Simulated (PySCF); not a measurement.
Structure problem from calculated spectra and properties.

Formula: C4H8O2.

- Couplings: largest of the computed one-bond spin–spin couplings (means over like bonds): 13C–1H +165.5 (×2), 13C–1H +148.4 (×4), 13C–1H +136.3 (×2), 13C–13C +35.0 (×2), 17O–13C +28.2 (×2), 17O–13C +23.5 (×2) Hz [B3LYP/pcJ-1, spin–dipole term left out]
- 13C NMR: chemical shifts (computed TMS as zero) by class: 97.8 (1 C), 70.0 (2 C), 30.2 (1 C) ppm [GIAO PBE0/pcSseg-1]
- 1H NMR: chemical shifts (computed TMS as zero) by class: 5.02 (2 H), 3.95 (4 H), 1.52 (2 H) ppm [GIAO PBE0/pcSseg-1]
- Rotational structure: rotational constants A, B, C: 5.027, 4.853, 2.775 GHz [GFN2-xTB]
- Triplet: lowest triplet excitation (Tamm–Dancoff): 7.53 eV [TDA CAM-B3LYP/def2-SVPD]
- UV, strongest line: among the 8 lowest singlet transitions: S5 at 8.41 eV (147 nm, f = 0.112) [TDDFT CAM-B3LYP/def2-SVPD]
- Dipole: 2.20 D [CAM-B3LYP/def2-SVPD]
- Polarisability: 54.6 au [CAM-B3LYP/def2-SVPD]
- XPS: C1s 290.8, C1s 292.2 (×2), C1s 293.5, O1s 538.4 (×2) eV [ΔSCF SCAN, pcX-2 on the ionised atom, pcseg-1 elsewhere, spin-free X2C]
- UV, first state: lowest singlet excitation: 7.65 eV (162 nm, f = 0.000) [TDDFT CAM-B3LYP/def2-SVPD]

The electronic properties come from PySCF, for the isolated species, density fitting. Levels stand in brackets. Isolated species at its GFN2-xTB geometry (one conformer only). NMR classes are plain means over equivalent atoms (diastereotopic ones count apart unless rotation or inversion swaps them), as if these changed places fast.

Task: What is the compound? Reason from the data.

Result: Numbering: `[CH2:1]1[CH2:2][O:3][CH2:4][O:5][CH2:6]1`. Its formula, C4H8O2, gives 1 degree of unsaturation: 1 ring and 0 π bonds in the structure found. 4 carbons fall into 3 classes; from least to most shielded: sp3 carbon bearing two oxygens [C4] (97.8 ppm), ring sp3 carbon bound to oxygen [C2/C6] (70.0 ppm, 2 C), ring CH2 carbon [C1] (30.2 ppm). Hydrogen classes from least to most shielded: 2 H on an sp3 carbon bearing two oxygens, C4 (5.02 ppm), 4 H on 2 like atoms (sp3 carbon bound to oxygen), C2/C6 (3.95 ppm, a mean of values up to 0.6 ppm apart in this geometry), 2 H on a ring CH2 carbon, C1 (1.52 ppm, a mean of values up to 1.3 ppm apart in this geometry). The couplings run between: +165.5 Hz, sp3 carbon bearing two oxygens [C4] and its hydrogen (with 1 like pair); +148.4 Hz, sp3 carbon bound to oxygen [C2] and its hydrogen (with 3 like pairs); +136.3 Hz, ring CH2 carbon [C1] and its hydrogen (with 1 like pair); +35.0 Hz, ring CH2 carbon [C1] and sp3 carbon bound to oxygen [C2] (with 1 like pair); +28.2 Hz, cyclic ether oxygen [O3] and sp3 carbon bearing two oxygens [C4] (with 1 like pair); +23.5 Hz, cyclic ether oxygen [O3] and sp3 carbon bound to oxygen [C2] (with 1 like pair). The core levels belong to: C1s 290.8 eV, ring CH2 carbon [C1]; C1s 292.2 eV, sp3 carbon bound to oxygen [C2/C6]; C1s 293.5 eV, sp3 carbon bearing two oxygens [C4]; O1s 538.4 eV, cyclic ether oxygen [O3/O5]. The optimised geometry has point group Cs and is an asymmetric top. Structure: 1,3-dioxane (`C1COCOC1`). Computed isomers that give other values at the same levels: `CCCC(=O)O` (core binding energies: C1s 290.7, C1s 290.7, C1s 291.2, C1s 294.9, O1s 537.9, O1s 540.0 eV); `CC(C)C(=O)O` (13C chemical shifts (computed TMS as zero) by class: 182.5 (1 C), 36.4 (1 C), 21.7 (2 C) ppm); `CCC(=O)OC` (13C chemical shifts (computed TMS as zero) by class: 181.2 (1 C), 53.6 (1 C), 30.3 (1 C), 10.6 (1 C) ppm). The assignments are read from this structure; whether some other isomer fits the data as well wasn't checked.

Run times: 7 timed runs behind this (inputs of 14 atoms) needed 10 to 49 s of wall time each (median 19 s), on one thread (processor not recorded). Among them: PBE0/pcSseg-1 NMR shielding (3 runs), 10 to 18 s each; TDDFT CAM-B3LYP/def2-SVPD, 19 s; B3LYP/pcJ-1 indirect spin-spin coupling, 29 s. Each time covers all that its run computed.
